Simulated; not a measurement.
The gradient vanishes at this geometry of CH3(CH3) (point group D3d).

```xyz
8

C      0.4119    -0.6432     0.0023
H      0.4008    -1.1240     0.9914
H      0.0224    -1.3724    -0.7231
H      1.4626    -0.4485    -0.2578
C     -0.4119     0.6432    -0.0023
H     -0.4012     1.1238    -0.9915
H     -1.4625     0.4485     0.2582
H     -0.0222     1.3726     0.7227
```
Charge 0, spin multiplicity 1.

A frequency calculation with PBE-D3(BJ)/def2-TZVP, restricted follows. What does it show?

Minimum. Modes (cm⁻¹): 302, 800, 800, 992, 1178, 1178 (the lowest ones). The finite-difference Hessian keeps the D3 coordination weights fixed.
